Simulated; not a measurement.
Molecular dynamics of CH₂O

Input:

```yaml
crystal:
  periodic: [false, false, false]
  atoms:
    - { symbol: C, position_ang: [0.336212, -0.24655, -1.49445] }
    - { symbol: O, position_ang: [0.27454, 0.138802, -2.570095] }
    - { symbol: H, position_ang: [-0.653523, 0.765577, 2.899677] }
    - { symbol: H, position_ang: [-0.828687, 0.519887, 3.607135] }
basis:
  gaussian: { orbitals: def2-SVP }
hamiltonian:
  xc: b3lyp
  dispersion: d4
md:
  timestep: 0.5
  n_steps: 400
  ensemble: nve
  temperature: 300.0
  initial_velocities: maxwell_boltzmann
  seed: 7811
```

Run as:

```bash
$ dft run input.yaml --threads 1 --pin off --max-ram 2048MiB --backend cpu --events-out ev --progress --plain --runs-dir out
```

It goes on from the last frame of an earlier run, with new velocities.

Output, in part (step lines, the closing report, with atoms numbered from 0):

```
md step     0: t =     0.00 fs  T =   300.0 K  F+E_penalty+E_count = -3112.95859699 eV  E_kin = 0.077556 eV  conserved = -3112.88104099 eV  (18 SCF iters)
md step     1: t =     0.50 fs  T =   280.5 K  F+E_penalty+E_count = -3112.95350806 eV  E_kin = 0.072502 eV  conserved = -3112.88100587 eV  (22 SCF iters)
md step     2: t =     1.00 fs  T =   258.5 K  F+E_penalty+E_count = -3112.94775253 eV  E_kin = 0.066823 eV  conserved = -3112.88092950 eV  (22 SCF iters)
md step     3: t =     1.50 fs  T =   238.4 K  F+E_penalty+E_count = -3112.94246510 eV  E_kin = 0.061637 eV  conserved = -3112.88082856 eV  (22 SCF iters)
md step     4: t =     2.00 fs  T =   225.9 K  F+E_penalty+E_count = -3112.93914812 eV  E_kin = 0.058400 eV  conserved = -3112.88074800 eV  (22 SCF iters)
md step     5: t =     2.50 fs  T =   225.4 K  F+E_penalty+E_count = -3112.93899651 eV  E_kin = 0.058263 eV  conserved = -3112.88073350 eV  (22 SCF iters)
md step     6: t =     3.00 fs  T =   237.6 K  F+E_penalty+E_count = -3112.94221862 eV  E_kin = 0.061422 eV  conserved = -3112.88079688 eV  (21 SCF iters)
md step     7: t =     3.50 fs  T =   259.0 K  F+E_penalty+E_count = -3112.94786304 eV  E_kin = 0.066957 eV  conserved = -3112.88090568 eV  (22 SCF iters)
[... lines left out ...]
md step   397: t =   198.50 fs  T =   335.5 K  F+E_penalty+E_count = -3112.96790999 eV  E_kin = 0.086738 eV  conserved = -3112.88117202 eV  (22 SCF iters)
md step   398: t =   199.00 fs  T =   342.2 K  F+E_penalty+E_count = -3112.96962821 eV  E_kin = 0.088467 eV  conserved = -3112.88116146 eV  (22 SCF iters)
md step   399: t =   199.50 fs  T =   336.8 K  F+E_penalty+E_count = -3112.96817218 eV  E_kin = 0.087072 eV  conserved = -3112.88109984 eV  (22 SCF iters)
md step   400: t =   200.00 fs  T =   322.7 K  F+E_penalty+E_count = -3112.96445389 eV  E_kin = 0.083424 eV  conserved = -3112.88103017 eV  (21 SCF iters)
Total energy: -3112.96467103 eV, -114.3993416171 hartree
Atom 0 at     0.112681    -0.056227    -1.708717 Å, force    -0.326668    -0.044696     0.896297 eV/Å
Atom 1 at     0.496990    -0.003487    -2.762660 Å, force     0.326695     0.044746    -0.896225 eV/Å
Atom 2 at    -1.385907     0.446396     6.300920 Å, force    -0.244096    -0.221386     0.280957 eV/Å
Atom 3 at    -0.963520     0.829662     5.815434 Å, force     0.244070     0.221336    -0.281028 eV/Å
Dipole moment:     0.017429     0.002426    -0.047788 e Å
```

The steps, from the saved trajectory:

```tsv
time (fs)	T (K)	potential energy less start (eV)	conserved less start (meV/atom)
0.0	300	0.000	0.00
6.5	328	-0.007	-0.01
13.0	335	-0.009	-0.02
19.5	311	-0.003	-0.01
26.0	269	0.008	0.03
32.5	226	0.019	0.07
39.0	232	0.018	0.05
45.5	251	0.013	0.03
52.0	292	0.002	0.02
58.5	326	-0.007	-0.01
65.0	342	-0.011	-0.04
71.5	314	-0.004	0.00
78.0	260	0.010	0.05
84.5	238	0.016	0.04
91.0	224	0.020	0.05
97.5	246	0.014	0.05
104.0	291	0.002	0.01
110.5	341	-0.011	-0.04
117.0	336	-0.009	-0.01
123.5	302	-0.001	0.02
130.0	274	0.007	0.01
136.5	225	0.020	0.05
143.0	215	0.022	0.08
149.5	251	0.013	0.03
156.0	310	-0.003	-0.02
162.5	328	-0.007	0.00
169.0	335	-0.009	-0.01
175.5	318	-0.005	-0.03
182.0	254	0.012	0.04
188.5	219	0.021	0.08
195.0	225	0.020	0.05
```

All steps were run. The conserved energy stayed within 0.082 meV per atom of its start (net change 0.0028 meV per atom), so the integration is sound. A run of 0.2 ps of so small a system gives no equilibrium averages.

The same pairs are bonded in the first frame and the last. Pairs count as bonded within 1.25 times the sum of covalent radii (0.12 Å more for H–H).

Last frame:

```xyz
4
Properties=species:S:1:pos:R:3
C 0.113 -0.056 -1.709
O 0.497 -0.004 -2.763
H -1.386 0.446 6.301
H -0.964 0.830 5.815
```

Time of the run: 110 s on 1 thread of Intel(R) Xeon(R) Platinum 8488C (Sapphire Rapids) (shared host), peak memory 0.1 GiB.
